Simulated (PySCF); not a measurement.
Molecule: SMILES Cn1cccc1, C5H7N.

Geometry:
| atom | x (Å) | y (Å) | z (Å) |
| --- | --- | --- | --- |
| C1 | 1.716 | 0.551 | 0.360 |
| N2 | 0.283 | 0.544 | 0.239 |
| C3 | -0.501 | -0.576 | 0.181 |
| C4 | -1.806 | -0.184 | -0.032 |
| C5 | -1.808 | 1.234 | -0.112 |
| C6 | -0.503 | 1.650 | 0.056 |
| H7 | 2.047 | 1.505 | 0.792 |
| H8 | 2.212 | 0.418 | -0.615 |
| H9 | 2.041 | -0.257 | 1.031 |
| H10 | -0.066 | -1.567 | 0.300 |
| H11 | -2.667 | -0.846 | -0.109 |
| H12 | -2.669 | 1.882 | -0.263 |
| H13 | -0.069 | 2.648 | 0.062 |

Geometry PBE0-D3(BJ)/def2-SVP throughout; GIAO in PySCF 2.14, gas phase, one conformer, non-relativistic; equivalent atoms averaged; basis pcSseg-1.

Q: How do the absolute shieldings σ depend on the functional? (ppm; last column core-seconds on 1 thread of an Arm Neoverse V2, shared host; the GGAs took longer than the global hybrids here, which isn't the general rule, and the cause wasn't traced)

A: 
```tsv
functional	kind	C3/C6	C4/C5	C1	N2	H10/H13	H11/H12	H7/H8/H9	core-s
KT2	GGA	68.1	77.9	146.6	95.5	24.83	25.10	27.62	14
KT3	GGA	69.3	78.5	146.0	96.5	25.00	25.27	27.81	13
B97-D	GGA	61.4	70.0	142.5	88.8	25.10	25.33	27.88	13
B3LYP	global hybrid	54.5	64.2	142.8	84.1	24.99	25.23	27.88	8.6
PBE0	global hybrid	60.0	69.9	148.3	90.5	24.78	25.01	27.76	8.5
mPW1PW91	global hybrid	59.0	68.9	147.4	89.5	24.85	25.08	27.83	8.4
```

Q: Which nucleus moves most, in ppm?

A: C3/C6 (aromatic CH next to a ring nitrogen): from 54.5 ppm with B3LYP to 69.3 ppm with KT3. The smallest spread is 0.26 ppm, at H7/H8/H9. Proton shifts span only some 12 ppm, so a few tenths of a ppm matter as much there as several ppm in carbon.
